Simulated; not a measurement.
Mulliken charges of `FC1(F)NCN1` from r2SCAN/def2-TZVPP (PBE0-D4/def2-TZVP geometry).

| atom | x (Å) | y (Å) | z (Å) | charge (e) |
| --- | --- | --- | --- | --- |
| F1 | 0.647 | -1.955 | 0.313 | -0.193 |
| C2 | 0.634 | -0.694 | -0.181 | 0.429 |
| F3 | 1.716 | -0.641 | -0.993 | -0.193 |
| N4 | -0.591 | -0.302 | -0.791 | -0.289 |
| C5 | -0.698 | 0.773 | 0.205 | 0.152 |
| N6 | 0.571 | 0.333 | 0.803 | -0.289 |
| H7 | -1.315 | -1.008 | -0.802 | 0.147 |
| H8 | -1.545 | 0.687 | 0.891 | 0.045 |
| H9 | -0.679 | 1.771 | -0.240 | 0.044 |
| H10 | 1.344 | 0.984 | 0.798 | 0.147 |

Q: By hand: the dipole of these point charges (1 e Å = 4.8032 D).

A: Σ q r = (-0.380, 0.417, 0.110) e Å, of length 0.575 e Å = 2.76 D.

Q: How does the dipole of the full density compare? (Estimate.)

A: Computed: (-0.356, 0.392, 0.103) e Å, 2.59 D; the point charges give 1.07 times that, at 0° from its direction.

Point charges leave out the atoms' own dipoles, such as those of lone pairs, and Mulliken's split depends on the basis, so the close match here is no proof of good charges.

Wall times of runs on this molecule (10 atoms): PBE0-D4/def2-TZVPP single point, 2.6 s; PBE0-D4/def2-TZVP relaxation, 25 s; PBE0-D4/def2-TZVP vibrational analysis, 78 s. They ran on 4 threads of Arm Neoverse V1 (where recorded). Some hosts were shared with other jobs. The program was a development build.
